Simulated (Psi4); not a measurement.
# C4H6S (2,3-dihydrothiophene): BLYP/def2-SVP

Aim: the energy change on altering one bond length of C4H6S (2,3-dihydrothiophene) at BLYP/def2-SVP, from 2 runs. 

Program for the calculation: Psi4 1.11.

## 1. The system as given

C4H6S has 11 atoms, charge 0, and is taken as a singlet. As SMILES, `C1=CSCC1`. The coordinates come from a PBE0-D4/def2-TZVP relaxation. This is one conformer, not always the lowest.

Bond lengths: C1–C2 1.329 Å, C2–S3 1.749 Å, S3–C4 1.823 Å, C1–C5 1.500 Å, C4–C5 1.528 Å, C1–H6 1.083 Å, C2–H7 1.082 Å, C4–H8 1.089 Å, C4–H9 1.092 Å, C5–H10 1.099 Å, C5–H11 1.093 Å. Some angles: C1–C2–S3 115.0°, C2–C1–C5 114.2°, C2–S3–C4 90.3°, S3–C4–C5 106.7°, C1–C5–C4 106.3°, C1–C2–H7 126.2°, S3–C2–H7 118.7°, C2–C1–H6 123.2°, C5–C1–H6 122.4°, S3–C4–H8 109.2°.

## 2. The energy at BLYP/def2-SVP

Input file job.py:

```python
import psi4

psi4.set_memory('1600 MB')
psi4.set_num_threads(1)
psi4.core.set_output_file('psi4.out', False)

m = psi4.geometry("""
0 1
C      0.280500     1.058200    -0.374100
C      1.266700     0.759000     0.465700
S      1.220700    -0.865500     1.112000
C     -0.478300    -1.076400     0.485100
C     -0.649000    -0.083500    -0.663200
H      0.197200     2.015800    -0.873100
H      2.082600     1.409500     0.751800
H     -0.623300    -2.113100     0.183800
H     -1.164400    -0.846900     1.303500
H     -0.374400    -0.543900    -1.622300
H     -1.692700     0.229900    -0.748800
symmetry c1
no_reorient
no_com
""")

psi4.set_options({
    'basis': 'def2-SVP',
    'puream': True,
    'e_convergence': 1e-09,
    'd_convergence': 1e-08,
    'scf_type': 'pk',
    'dft_radial_points': 99,
    'dft_spherical_points': 590,
})

energy_value, wavefunction = psi4.energy("blyp", return_wfn=True)
psi4.oeprop(wavefunction, "MAYER_INDICES", "MULLIKEN_CHARGES", "QUADRUPOLE")
print(f'blyp energy: {energy_value:.10f} Eh')
for k, v in sorted(psi4.core.scalar_variables().items()):
    print(f'{k:45s} {v:18.10f}')
```

Command:

```console
$ python job.py
```

psi4.out, shortened:

```text
[...]
  Running in c1 symmetry.
[...]
  Nuclear repulsion =  218.161995706554393
[...]
  Multiplicity = 1
[...]
  Nalpha       = 23
  Nbeta        = 23
[...]
    Number of basis functions: 104
[...]
   @RKS iter   1:  -553.15978186545647    4.85031e-01   1.06418e-02 DIIS/ADIIS
[...]
   @RKS iter  13:  -553.86985846095490   -4.32010e-12   9.36826e-09 DIIS
[...]
    Orbital Energies [Eh]
    ---------------------
    Doubly Occupied:
       1A    -88.085046     2A     -9.946644     3A     -9.935042
       4A     -9.931957     5A     -9.915184     6A     -7.663739
       7A     -5.700146     8A     -5.695834     9A     -5.688532
      10A     -0.767654    11A     -0.646335    12A     -0.641851
      13A     -0.516897    14A     -0.476588    15A     -0.436129
      16A     -0.415440    17A     -0.339905    18A     -0.332823
      19A     -0.329524    20A     -0.312175    21A     -0.279627
      22A     -0.259218    23A     -0.162529
[...]
  @RKS Final Energy:  -553.86985846095490
   => Energetics <=
    Nuclear Repulsion Energy =            218.1619957065543929
    One-Electron Energy =               -1191.6628423715665122
    Two-Electron Energy =                 469.1809906900481337
    DFT Exchange-Correlation Energy =     -49.5500024859910013
    Empirical Dispersion Energy =           0.0000000000000000
    VV10 Nonlocal Energy =                  0.0000000000000000
    Total Energy =                       -553.8698584609549016
[...]
 Multipole Moments:
 ------------------------------------------------------------------------------------
     Multipole            Electronic (a.u.)      Nuclear  (a.u.)        Total (a.u.)
 ------------------------------------------------------------------------------------
 L = 1.  Multiply by 2.5417464519 to convert [e a0] to [Debye]
 Dipole X            :        -39.1051472           38.6932763           -0.4118709
 Dipole Y            :         18.5509313          -18.4303099            0.1206214
 Dipole Z            :        -31.0106259           30.7418756           -0.2687502
 Magnitude           :                                                    0.5063732
 L = 2.  Multiply by 1.3450342976 to convert [e a0^2] to [Debye ang]
 Quadrupole XX       :       -195.6818408          167.7210288          -27.9608120
 Quadrupole XY       :          3.7250327           -1.7494611            1.9755717
[...]
  Mulliken Charges: (a.u.)
   Center  Symbol    Alpha    Beta     Spin     Total
       1     C     3.02361  3.02361  0.00000 -0.04721
       2     C     3.01608  3.01608  0.00000 -0.03215
       3     S     8.01836  8.01836  0.00000 -0.03673
       4     C     3.01688  3.01688  0.00000 -0.03376
       5     C     2.92509  2.92509  0.00000  0.14982
       6     H     0.51710  0.51710  0.00000 -0.03420
       7     H     0.50146  0.50146  0.00000 -0.00292
       8     H     0.49035  0.49035  0.00000  0.01930
       9     H     0.48445  0.48445  0.00000  0.03109
      10     H     0.50181  0.50181  0.00000 -0.00362
      11     H     0.50481  0.50481  0.00000 -0.00962
[...]
```

Standard output:

```text
blyp energy: -553.8698584610 Eh
CURRENT ENERGY                                   -553.8698584610
CURRENT REFERENCE ENERGY                         -553.8698584610
DD SOLVATION ENERGY                                 0.0000000000
DFT FUNCTIONAL TOTAL ENERGY                      -553.8698584610
DFT TOTAL ENERGY                                 -553.8698584610
DFT VV10 ENERGY                                     0.0000000000
DFT XC ENERGY                                     -49.5500024860
GRID ELECTRONS ALPHA                               22.9999996987
GRID ELECTRONS BETA                                22.9999996987
GRID ELECTRONS TOTAL                               45.9999993974
NUCLEAR REPULSION ENERGY                          218.1619957066
ONE-ELECTRON ENERGY                             -1191.6628423716
PCM POLARIZATION ENERGY                             0.0000000000
PE ENERGY                                           0.0000000000
SCF ITERATION ENERGY                             -553.8698584610
SCF ITERATIONS                                     13.0000000000
SCF TOTAL ENERGY                                 -553.8698584610
TWO-ELECTRON ENERGY                               469.1809906900
XC GRID RADIAL POINTS                              99.0000000000
XC GRID SPHERICAL POINTS                          590.0000000000
XC GRID TOTAL POINTS                           596907.0000000000
```

Wall time 21 s (1 thread of Intel Xeon 6975P-C (Granite Rapids), shared host); peak memory 0.69 GiB.

## 3. The distorted shape: energy and forces at BLYP/def2-SVP

Input file c4h6s.dat:

```
memory 1.6 GB

molecule molecule1 {
  0 1
  C      0.198113     1.196332    -0.086345
  C      1.184313     0.897132     0.753455
  S      1.138313    -0.727368     1.399755
  C     -0.560687    -0.938268     0.772855
  C     -0.731387     0.054632    -0.375445
  H      0.114813     2.153932    -0.585345
  H      2.000213     1.547632     1.039555
  H     -0.705687    -1.974968     0.471555
  H     -1.246787    -0.708768     1.591255
  H     -0.374400    -0.543900    -1.622300
  H     -1.775087     0.368032    -0.461045
  symmetry c1
}

set {
  basis                def2-SVP
  reference            rks
  puream               true
  e_convergence        1e-09
  d_convergence        1e-08
  scf_type             pk
  dft_radial_points    99
  dft_spherical_points 590
}

result, w = gradient('blyp', return_wfn=True)
oeprop(w, 'WIBERG_LOWDIN_INDICES', 'QUADRUPOLE', 'LOWDIN_CHARGES', title='BLYP')
```

Command:

```console
$ psi4 c4h6s.dat c4h6s.out -n 1
```

c4h6s.out, shortened:

```text
[...]
  Running in c1 symmetry.
[...]
  Nuclear repulsion =  216.855698579490166
[...]
  Multiplicity = 1
[...]
  Nalpha       = 23
  Nbeta        = 23
[...]
    Number of basis functions: 104
[...]
   @RKS iter   1:  -553.11526352062435    4.42567e-01   1.07125e-02 ADIIS/DIIS
[...]
   @RKS iter  13:  -553.84148807467091   -1.28466e-11   8.59024e-09 DIIS
[...]
    Orbital Energies [Eh]
    ---------------------
    Doubly Occupied:
       1A    -88.089953     2A     -9.955527     3A     -9.950953
       4A     -9.939342     5A     -9.918997     6A     -7.668540
       7A     -5.704895     8A     -5.700584     9A     -5.693474
      10A     -0.769675    11A     -0.646610    12A     -0.641181
      13A     -0.513006    14A     -0.476969    15A     -0.438287
      16A     -0.406368    17A     -0.343070    18A     -0.333643
      19A     -0.323471    20A     -0.300973    21A     -0.282333
      22A     -0.259507    23A     -0.166652
[...]
  @RKS Final Energy:  -553.84148807467091
   => Energetics <=
    Nuclear Repulsion Energy =            216.8556985794901664
    One-Electron Energy =               -1188.9647807051444488
    Two-Electron Energy =                 467.7275874240230564
    DFT Exchange-Correlation Energy =     -49.4599933730397439
    Empirical Dispersion Energy =           0.0000000000000000
    VV10 Nonlocal Energy =                  0.0000000000000000
    Total Energy =                       -553.8414880746709059
[...]
  -Total Gradient:
     Atom            X                  Y                   Z
    ------   -----------------  -----------------  -----------------
       1        0.017010285197    -0.001038360011     0.016421409464
       2       -0.013713670287     0.001093418817    -0.010342243359
       3       -0.016100638293     0.012462561908    -0.012857225670
       4        0.001195315491     0.004069962808     0.009285682496
       5       -0.019296618230     0.022560567963     0.056174298678
       6        0.001274392891    -0.009765418309     0.005521023438
       7       -0.008854820303    -0.006959030052    -0.003334213124
       8        0.002252838742     0.010299253769     0.001633125128
       9        0.008162229661    -0.002980295068    -0.007958352271
      10        0.019276763785    -0.029675427477    -0.062130088693
      11        0.008795667604    -0.000072349361     0.007590137648
[...]
```

Run time: 26 s. Hardware: 1 thread of Intel Xeon 6975P-C (Granite Rapids), shared host; peak memory 0.72 GiB.

## 4. Results

At BLYP/def2-SVP:

```
                                                          quantity          value
                                         first shape: total energy  -553.86986 Eh
                                        first shape: dipole moment         1.29 D
                                          first shape: HOMO energy       -4.42 eV
                                          first shape: LUMO energy       -0.32 eV
                                        first shape: HOMO–LUMO gap        4.10 eV
                                     distorted shape: total energy  -553.84149 Eh
                                    distorted shape: dipole moment         1.07 D
                                      distorted shape: HOMO energy       -4.53 eV
                                      distorted shape: LUMO energy       -0.72 eV
                                    distorted shape: HOMO–LUMO gap        3.82 eV
                         distorted shape: largest force on an atom     3.677 eV/Å
energy change with the C5–H10 bond stretched from 1.099 to 1.428 Å       0.772 eV
```

**Reading.** With the C5–H10 bond stretched from 1.099 to 1.428 Å the energy rises by 0.77 eV (74.5 kJ/mol). The first shape isn't relaxed at this level, so the change isn't measured from a minimum. Mulliken charges (first shape) run from -0.05 on C1 to +0.15 on C5; they depend strongly on the basis.
